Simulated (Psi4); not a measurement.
# CCSD/6-311+G(d,p) (sweep point 7) run of OF2 (oxygen difluoride), part 2 of 2

Psi4 1.11.

## (3) The doublet cation at the same level

job.py

```python
import psi4

psi4.set_memory(1600000000)
psi4.set_num_threads(1)
psi4.core.set_output_file('run.log', False)

molecule = psi4.geometry("""
1 2
F      0.956190    -0.330530     0.490900
O      0.000730     0.544900     0.060070
F     -0.956920    -0.214370    -0.550970
symmetry c1
""")

psi4.set_options({
    'reference': 'uhf',
    'puream': True,
    'scf_type': 'pk',
    'num_frozen_docc': 3,
    'maxiter': 150,
})

result = psi4.energy('ccsd/6-311+G**')
print('E =', round(result, 9))
```

The run is started by

```
$ python job.py
```

run.log:

```text
=> Loading Basis Set <=

    Name: 6-311+G**
    Role: ORBITAL
    Keyword: BASIS

         ---------------------------------------------------------
                                   SCF
                              UHF Reference
                        1 Threads,   1525 MiB Core
         ---------------------------------------------------------

  ==> Geometry <==

    Molecular point group: c1
    Full point group: Cs

    Geometry (in Angstrom), charge = 1, multiplicity = 2:

       Center              X                  Y                   Z               Mass
    ------------   -----------------  -----------------  -----------------  -----------------
         F            1.076021788424    -0.301595204058    -0.000000000000    18.998403162730
         O            0.031287121544     0.577850906411     0.000000000000    15.994914619570
         F           -1.102362677893    -0.184902310060    -0.000000000000    18.998403162730

  Running in c1 symmetry.

  Rotational constants: A =      2.21479  B =      0.37290  C =      0.31917 [cm^-1]
  Rotational constants: A =  66397.61378  B =  11179.34970  C =   9568.33202 [MHz]
  Nuclear repulsion =   75.433387251189458

  Charge       = 1
  Multiplicity = 2
  Electrons    = 25
  Nalpha       = 13
  Nbeta        = 12

  ==> Algorithm <==

  SCF Algorithm Type is PK.
  DIIS enabled.
  MOM disabled.
  Fractional occupation disabled.
  Guess Type is SAD.
  Energy threshold   = 1.00e-08
  Density threshold  = 1.00e-08
  Integral threshold = 1.00e-12

  ==> Primary Basis <==

  Basis Set: 6-311+G**
    Blend: 6-311+G**
    Number of shells: 30
    Number of basis functions: 66
    Number of Cartesian functions: 69
    Spherical Harmonics?: true
    Max angular momentum: 2

  ==> Integral Setup <==

  Using in-core PK algorithm.
   Calculation information:
      Number of atoms:                   3
      Number of AO shells:              30
      Number of primitives:             57
      Number of atomic orbitals:        69
      Number of basis functions:        66

      Integral cutoff                 1.00e-12
      Number of threads:                 1

  Performing in-core PK
  Using 4890732 doubles for integral storage.
  We computed 103392 shell quartets total.
  Whereas there are 108345 unique shell quartets.

  ==> DiskJK: Disk-Based J/K Matrices <==

    J tasked:                  Yes
    K tasked:                  Yes
    wK tasked:                  No
    Memory [MiB]:             1144
    Schwarz Cutoff:          1E-12

  Minimum eigenvalue in the overlap matrix is 2.5045470919E-03.
  Reciprocal condition number of the overlap matrix is 4.6751524061E-04.
    Using symmetric orthogonalization.

  ==> Pre-Iterations <==

  SCF Guess: Superposition of Atomic Densities via on-the-fly atomic UHF (no occupation information).

   -------------------------
    Irrep   Nso     Nmo
   -------------------------
     A         66      66
   -------------------------
    Total      66      66
   -------------------------

  ==> Iterations <==

                        Total Energy        Delta E     RMS |[F,P]|

   @UHF iter SAD:  -272.83930808618231   -2.72839e+02   0.00000e+00
   @UHF iter   1:  -272.78225213029225    5.70560e-02   1.18326e-02 ADIIS/DIIS
   @UHF iter   2:  -272.89501806841196   -1.12766e-01   1.04120e-02 ADIIS/DIIS
   @UHF iter   3:  -273.03313952742735   -1.38121e-01   2.52000e-03 ADIIS/DIIS
   @UHF iter   4:  -273.04626904970104   -1.31295e-02   8.93793e-04 ADIIS/DIIS
   @UHF iter   5:  -273.05329822073497   -7.02917e-03   5.93244e-04 ADIIS/DIIS
   @UHF iter   6:  -273.05844470897296   -5.14649e-03   3.53191e-04 ADIIS/DIIS
   @UHF iter   7:  -273.06023485089582   -1.79014e-03   2.56291e-04 ADIIS/DIIS
   @UHF iter   8:  -273.06107070282911   -8.35852e-04   2.41849e-04 ADIIS/DIIS
   @UHF iter   9:  -273.06288293970812   -1.81224e-03   2.14268e-04 ADIIS/DIIS
   @UHF iter  10:  -273.06580190245705   -2.91896e-03   1.70954e-04 ADIIS/DIIS
   @UHF iter  11:  -273.06571371927168    8.81832e-05   7.56141e-05 DIIS
   @UHF iter  12:  -273.06589902653207   -1.85307e-04   5.21048e-05 DIIS
   @UHF iter  13:  -273.06589672196964    2.30456e-06   4.27031e-05 DIIS
   @UHF iter  14:  -273.06593841679523   -4.16948e-05   1.12339e-05 DIIS
   @UHF iter  15:  -273.06593986196282   -1.44517e-06   8.75735e-06 DIIS
   @UHF iter  16:  -273.06594108443232   -1.22247e-06   3.12396e-06 DIIS
   @UHF iter  17:  -273.06594110955211   -2.51198e-08   2.33529e-06 DIIS
   @UHF iter  18:  -273.06594121478457   -1.05232e-07   3.41738e-07 DIIS
   @UHF iter  19:  -273.06594121659396   -1.80938e-09   8.74027e-08 DIIS
   @UHF iter  20:  -273.06594121667530   -8.13429e-11   2.58391e-08 DIIS
   @UHF iter  21:  -273.06594121668149   -6.19593e-12   1.43238e-08 DIIS
   @UHF iter  22:  -273.06594121668354   -2.04636e-12   1.09289e-08 DIIS
   @UHF iter  23:  -273.06594121668604   -2.50111e-12   5.74641e-09 DIIS
  Energy and wave function converged.

  ==> Post-Iterations <==

   @Spin Contamination Metric:   2.820780360E-01
   @S^2 Expected:                7.500000000E-01
   @S^2 Observed:                1.032078036E+00
   @S   Expected:                5.000000000E-01
   @S   Observed:                5.000000000E-01

    Orbital Energies [Eh]
    ---------------------

    Alpha Occupied:

       1A    -26.805981     2A    -26.805680     3A    -21.348855
       4A     -2.227936     5A     -2.019489     6A     -1.748969
       7A     -1.333085     8A     -1.257793     9A     -1.229092
      10A     -1.112416    11A     -1.068319    12A     -1.063119
      13A     -1.050214

    Alpha Virtual:

      14A     -0.237019    15A     -0.202010    16A     -0.070014
      17A     -0.015383    18A     -0.004765    19A      0.003407
      20A      0.101083    21A      0.101202    22A      0.115806
[... 14 lines of this table left out ...]
      65A     68.264640    66A     68.266504

    Beta Occupied:

       1A    -26.815846     2A    -26.815696     3A    -21.269529
       4A     -2.167200     5A     -2.054712     6A     -1.609869
       7A     -1.232814     8A     -1.194763     9A     -1.133333
      10A     -1.075637    11A     -1.073220    12A     -1.050861

    Beta Virtual:

      13A     -0.353472    14A     -0.220319    15A     -0.179378
      16A     -0.067478    17A      0.000897    18A      0.006557
      19A      0.007816    20A      0.093210    21A      0.100063
[... 14 lines of this table left out ...]
      64A     50.795581    65A     68.260674    66A     68.262529

    Final Occupation by Irrep:
              A
    DOCC [    12 ]
    SOCC [     1 ]
    NA   [    13 ]
    NB   [    12 ]

  @UHF Final Energy:  -273.06594121668604

   => Energetics <=

    Nuclear Repulsion Energy =             75.4333872511894583
    One-Electron Energy =                -520.4342288465011279
    Two-Electron Energy =                 171.9349003786256276
    Total Energy =                       -273.0659412166860420

  UHF NO Occupations:
  HONO-2 :   11  A 1.9355045
  HONO-1 :   12  A 1.9206015
  HONO-0 :   13  A 1.0000000
  LUNO+0 :   14  A 0.0793985
  LUNO+1 :   15  A 0.0644955
  LUNO+2 :   16  A 0.0009904
  LUNO+3 :   17  A 0.0008773

Computation Completed

Properties will be evaluated at   0.000000,   0.000000,   0.000000 [a0]

Properties computed using the SCF density matrix

 Multipole Moments:

 ------------------------------------------------------------------------------------
     Multipole            Electronic (a.u.)      Nuclear  (a.u.)        Total (a.u.)
 ------------------------------------------------------------------------------------

 L = 1.  Multiply by 2.5417464519 to convert [e a0] to [Debye]
 Dipole X            :         -0.0029530            0.0249991            0.0220461
 Dipole Y            :         -0.0586652            0.4617161            0.4030509
 Dipole Z            :          0.0000000            0.0000000            0.0000000
 Magnitude           :                                                    0.4036534

 ------------------------------------------------------------------------------------

	total time  =          1 seconds =       0.02 minutes
 MINTS: Wrapper to libmints.

   Calculation information:
      Number of threads:                 1
      Number of atoms:                   3
      Number of AO shells:              30
      Number of SO shells:              30
      Number of primitives:             57
      Number of atomic orbitals:        69
      Number of basis functions:        66

      Number of irreps:                  1
      Integral cutoff                 1.00e-12
      Number of functions per irrep: [  66 ]

 OEINTS: Overlap, kinetic, potential, dipole, and quadrupole integrals
         stored in file 35.

      Computing two-electron integrals...done
      Computed 1189865 non-zero two-electron integrals.
        Stored in file 33.

	Wfn Parameters:
	--------------------
	Wavefunction         = CCSD
	Number of irreps     = 1
	Number of MOs        = 66
	Number of active MOs = 63
	AO-Basis             = NONE
	Semicanonical        = false
	Reference            = UHF
	Print Level          = 1

	IRREP	# MOs	# FZDC	# DOCC	# SOCC	# VIRT	# FZVR
	-----	-----	------	------	------	------	------
	 A	   66	    3	    9	    1	    53	    0
	Transforming integrals...
	IWL integrals will be deleted.
	(OO|OO)...
	Presorting SO-basis two-electron integrals.
	Sorting File: SO Ints (nn|nn) nbuckets = 1
	Constructing frozen core operators
	Starting AA/AB first half-transformation.
	Sorting AA/AB half-transformed integrals.
	Starting BB first half-transformation.
	Sorting BB half-transformed integrals.
	First half integral transformation complete.
	Starting AA second half-transformation.
	Starting AB second half-transformation.
	Starting BB second half-transformation.
	Two-electron integral transformation complete.
	(OO|OV)...
	Starting AA second half-transformation.
	Starting AB second half-transformation.
	Starting BB second half-transformation.
	Two-electron integral transformation complete.
	(OO|VV)...
	Starting AA second half-transformation.
	Starting AB second half-transformation.
	Starting BB second half-transformation.
	Two-electron integral transformation complete.
	(OV|OO)...
	Starting AA/AB first half-transformation.
	Sorting AA/AB half-transformed integrals.
	Starting BB first half-transformation.
	Sorting BB half-transformed integrals.
	First half integral transformation complete.
	Starting AA second half-transformation.
	Starting AB second half-transformation.
	Starting BB second half-transformation.
	Two-electron integral transformation complete.
	(OV|OV)...
	Starting AA second half-transformation.
	Starting AB second half-transformation.
	Starting BB second half-transformation.
	Two-electron integral transformation complete.
	(OV|VV)...
	Starting AA second half-transformation.
	Starting AB second half-transformation.
	Starting BB second half-transformation.
	Two-electron integral transformation complete.
	(VV|OO)...
	Starting AA/AB first half-transformation.
	Sorting AA/AB half-transformed integrals.
	Starting BB first half-transformation.
	Sorting BB half-transformed integrals.
	First half integral transformation complete.
	Starting AA second half-transformation.
	Starting AB second half-transformation.
	Starting BB second half-transformation.
	Two-electron integral transformation complete.
	(VV|OV)...
	Starting AA second half-transformation.
	Starting AB second half-transformation.
	Starting BB second half-transformation.
	Two-electron integral transformation complete.
	(VV|VV)...
	Starting AA second half-transformation.
	Starting AB second half-transformation.
	Starting BB second half-transformation.
	Two-electron integral transformation complete.
	Frozen core energy     =   -241.06628182867780

	Size of irrep 0 of <AB|CD> integrals:      1.899 (MW) /     15.191 (MB)
	Total:                                     1.899 (MW) /     15.191 (MB)

	Size of irrep 0 of <ab|cd> integrals:      2.048 (MW) /     16.382 (MB)
	Total:                                     2.048 (MW) /     16.382 (MB)

	Size of irrep 0 of <Ab|Cd> integrals:      8.191 (MW) /     65.528 (MB)
	Total:                                     8.191 (MW) /     65.528 (MB)

	Size of irrep 0 of <IA|BC> integrals:      1.489 (MW) /     11.910 (MB)
	Total:                                     1.489 (MW) /     11.910 (MB)

	Size of irrep 0 of <ia|bc> integrals:      1.417 (MW) /     11.337 (MB)
	Total:                                     1.417 (MW) /     11.337 (MB)

	Size of irrep 0 of <Ia|Bc> integrals:      1.545 (MW) /     12.364 (MB)
	Total:                                     1.545 (MW) /     12.364 (MB)

	Size of irrep 0 of <iA|bC> integrals:      1.365 (MW) /     10.921 (MB)
	Total:                                     1.365 (MW) /     10.921 (MB)

	Size of irrep 0 of tIjAb amplitudes:       0.258 (MW) /      2.061 (MB)
	Total:                                     0.258 (MW) /      2.061 (MB)

	Nuclear Rep. energy          =     75.43338725118946
	SCF energy                   =   -273.06594121668604
	One-electron energy          =   -188.16325167194537
	Two-electron (AA) energy     =     19.66275575699208
	Two-electron (BB) energy     =     15.51493799869511
	Two-electron (AB) energy     =     45.55251127705971
	Two-electron energy          =     80.73020503274691
	Reference energy             =   -273.06594121668684

	total time  =          4 seconds =       0.07 minutes
            **************************
            *                        *
            *        CCENERGY        *
            *                        *
            **************************

    Nuclear Rep. energy (wfn)     =   75.433387251189458
    SCF energy          (wfn)     = -273.065941216686042
    Reference energy    (file100) = -273.065941216686838

    Input parameters:
    -----------------
    Wave function   =     CCSD
    Reference wfn   =     UHF
    Brueckner       =     No
    Memory (Mbytes) =     1600.0
    Maxiter         =    150
    R_Convergence   =     1.0e-07
    E_Convergence   =     1.0e-06
    Restart         =     Yes
    DIIS            =     Yes
    AO Basis        =     NONE
    ABCD            =     NEW
    Cache Level     =     2
    Cache Type      =     LRU
    Print Level     =     1
    Num. of threads =     1
    # Amps to Print =     10
    Print MP2 Amps? =     No
    Analyze T2 Amps =     No
    Print Pair Ener =     No
    Local CC        =     No
    SCS-MP2         =     False
    SCSN-MP2        =     False
    SCS-CCSD        =     False

MP2 correlation energy -0.5639531321360329
                Solving CC Amplitude Equations
                ------------------------------
  Iter             Energy              RMS        T1Diag      D1Diag    New D1Diag    D2Diag
  ----     ---------------------    ---------   ----------  ----------  ----------   --------
     0        -0.563953132136033    0.000e+00    0.000000    0.000000    0.000000    0.000000
     1        -0.563268500845284    1.438e-01    0.030273    0.000000    0.000000    0.000000
     2        -0.592936556040957    6.564e-02    0.039676    0.000000    0.000000    0.000000
[... 20 lines of this table left out ...]
    23        -0.620937364910751    6.222e-08    0.090658    0.000000    0.000000    0.000000

    Iterations converged.

    Largest TIA Amplitudes:
              8   0        -0.1664253222
              5   1        -0.1157011845
              4   0        -0.0940644974
              7   1        -0.0831321986
              5   5         0.0316102067
              0   0         0.0300201114
              8   9         0.0297562354
              4   4         0.0224817772
              1   1         0.0217831313
              8   4         0.0205733070

    Largest Tia Amplitudes:
              5   0        -0.2633192139
              3   2         0.0915159484
              2   1         0.0537984139
              4   1         0.0533680568
              8   1         0.0379418026
              5  17         0.0330347480
              5   5         0.0315819978
              3   6        -0.0284935483
              5  11        -0.0214735029
              3  16         0.0182073919

    Largest TIJAB Amplitudes:
      5   4   1   0        -0.0235923645
      8   7   1   0        -0.0189452093
      9   5  14   1         0.0124643430
      5   3  14   1         0.0107652899
      8   5  15   1         0.0096853913
      9   4  14   0         0.0096368925
      5   3  30  26         0.0087792609
      8   7  17   1         0.0087575022
      7   5  17   0        -0.0084679673
      7   6  33  31        -0.0082414064

    Largest Tijab Amplitudes:
      5   3   2   0        -0.0380110060
      8   6   2   0         0.0376823602
      8   5   1   0         0.0339558779
      6   3   1   0        -0.0316457943
      5   4   1   0        -0.0304399131
      7   6   1   0         0.0275350923
      4   3   2   1         0.0205637605
      8   7   2   1        -0.0177774482
      7   6  18   0        -0.0141457906
      5   3   6   0         0.0139522471

    Largest TIjAb Amplitudes:
      5   3   1   2        -0.0767525056
      5   5   1   0         0.0671367454
      4   5   0   0         0.0571229477
      8   8   1   2        -0.0532564015
      5   6   0   0         0.0516797816
      8   6   1   0         0.0499125341
      5   8   0   2        -0.0474345988
      4   3   0   2        -0.0469990211
      5   8   1   1        -0.0456211916
      8   5   0   0         0.0454277283

    SCF energy       (wfn)                    = -273.065941216686042
    Reference energy (file100)                = -273.065941216686838

    Opposite-spin MP2 correlation energy      =   -0.411942429215291
    Same-spin MP2 correlation energy          =   -0.152010702920742
    Singles MP2 correlation energy            =   -0.000000000000000
    MP2 correlation energy                    =   -0.563953132136033
      * MP2 total energy                      = -273.629894348822859

    Opposite-spin CCSD correlation energy     =   -0.486546085460294
    Same-spin CCSD correlation energy         =   -0.134391279450457
    Singles CCSD correlation energy           =    0.000000000000000
    CCSD correlation energy                   =   -0.620937364910751
      * CCSD total energy                     = -273.686878581597568
```

Standard output:

```text
E = -273.686878582
```

Run time: 24 s. Hardware: 1 thread of AMD EPYC 7R43 (Zen 3), shared host; peak memory 0.34 GiB.

## (4) Summary of results

The summary covers parts 1 to 2.

Level: CCSD/6-311+G** (sweep point 7), 3 core orbitals frozen.

```
                                                                  quantity          value
                                                 singlet OF2: total energy  -274.16734 Eh
                          singlet OF2: HOMO energy (Hartree–Fock orbitals)      -15.70 eV
                          singlet OF2: LUMO energy (Hartree–Fock orbitals)        3.31 eV
                        singlet OF2: HOMO–LUMO gap (Hartree–Fock orbitals)       19.01 eV
                  singlet OF2: correlation energy (3 core orbitals frozen)     -633.0 mEh
                                                singlet OF2: T1 diagnostic          0.016
                                              doublet cation: total energy  -273.68688 Eh
doublet cation: HOMO energy (Hartree–Fock orbitals) (highest over α and β)      -28.58 eV
 doublet cation: LUMO energy (Hartree–Fock orbitals) (lowest over α and β)       -9.62 eV
               doublet cation: correlation energy (3 core orbitals frozen)     -620.9 mEh
                         doublet cation: ⟨S²⟩ of the reference determinant          1.032
                                             doublet cation: T1 diagnostic          0.091
                        vertical ionisation energy (to the doublet cation)      13.074 eV
```

**Reading.** The vertical ionisation energy comes to 13.07 eV (1261 kJ/mol). ⟨S²⟩ (doublet cation) is 1.03 where a pure doublet has 0.75: the reference is spin-contaminated. The T1 diagnostic (doublet cation) of 0.091 is above the customary mark for such species, so a single reference may not serve.
